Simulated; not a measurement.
Input (CCSD(T)/aug-cc-pVDZ):

Input:
```yaml
crystal:
  periodic: [false, false, false]
  atoms:
    - {symbol: C, position_ang: [-0.02656740, -0.39643901, 0.74037214]}
    - {symbol: N, position_ang: [-0.04025319, 0.87186173, 0.00009760]}
    - {symbol: C, position_ang: [-0.04739019, -0.39723479, -0.73890413]}
    - {symbol: H, position_ang: [0.88684478, 1.28341918, -0.01317394]}
    - {symbol: H, position_ang: [-0.93332050, -0.60983971, 1.29271705]}
    - {symbol: H, position_ang: [-0.96932769, -0.61121579, -1.26527787]}
    - {symbol: H, position_ang: [0.88822522, -0.70100522, 1.23593203]}
    - {symbol: H, position_ang: [0.85309603, -0.70234775, -1.25968851]}
basis:
  gaussian:
    orbitals: aug-cc-pVDZ
magnetization: {spin_polarized: true, initial_magnetization: 2}
correlation: {method: ccsd_t, electrons: outside_noble_gas}
```

End of the output:

```
mean field evaluation 704: about -3614.1799 eV, gradient 1.7e0 eV
mean field evaluation 736: about -3615.2765 eV, gradient 5.0e-4 eV
mean field -3615.27647815 eV, -132.8589600494 hartree, gradient 4.3e-6 eV, S^2 2.011512; 18 other end points of the search recorded, 0 dependent functions left out
determinant -3615.27647815 eV, -132.8589600494 hartree, with singles and doubles -3628.12456435 eV, -133.3311185089 hartree
determinant -3614.56043630 eV, -132.8326459971 hartree, with singles and doubles -3627.40136138 eV, -133.3045412898 hartree
determinant -3614.32422796 eV, -132.8239655005 hartree, with singles and doubles -3627.12764652 eV, -133.2944824540 hartree
determinant -3613.21918479 eV, -132.7833559132 hartree, with singles and doubles -3625.83602926 eV, -133.2470163955 hartree
determinant -3613.17467143 eV, -132.7817200773 hartree, with singles and doubles -3625.95429054 eV, -133.2513624173 hartree
determinant -3612.80018346 eV, -132.7679578983 hartree, with singles and doubles -3625.55687277 eV, -133.2367575835 hartree
determinant -3612.19385052 eV, -132.7456755737 hartree, with singles and doubles -3624.96851472 eV, -133.2151358242 hartree
determinant -3611.95111095 eV, -132.7367550591 hartree, with singles and doubles -3624.64667436 eV, -133.2033084089 hartree
3 core orbitals not correlated
reference -3615.27647815 eV, -132.8589600494 hartree; 10, 8 occupied and 101, 103 virtual orbitals, 1125 factors
second order -11.73119097 eV of doubles, -0.00000000 eV of singles
coupled cluster: 0.88 GiB planned
cycle   1  -12.81439878 eV  change   -4.4e-1 eV  update   3.4e-2
cycle   2  -12.84368296 eV  change   -2.9e-2 eV  update   1.3e-2
cycle   3  -12.84821973 eV  change   -4.5e-3 eV  update   7.2e-3
cycle   4  -12.85210941 eV  change   -3.9e-3 eV  update   3.8e-3
cycle   5  -12.85384381 eV  change   -1.7e-3 eV  update   2.1e-3
cycle   6  -12.85480269 eV  change   -9.6e-4 eV  update   1.2e-3
cycle   7  -12.85526654 eV  change   -4.6e-4 eV  update   6.7e-4
cycle   8  -12.85525151 eV  change    1.5e-5 eV  update   3.5e-4
cycle   9  -12.85521455 eV  change    3.7e-5 eV  update   1.8e-4
cycle  10  -12.85525789 eV  change   -4.3e-5 eV  update   1.1e-4
cycle  11  -12.85528889 eV  change   -3.1e-5 eV  update   6.8e-5
cycle  12  -12.85530968 eV  change   -2.1e-5 eV  update   4.1e-5
cycle  13  -12.85531487 eV  change   -5.2e-6 eV  update   1.9e-5
perturbative correction -0.47824014 eV, -0.0175750010 hartree
Total energy: -3628.61003316 eV, -133.3489591583 hartree
```
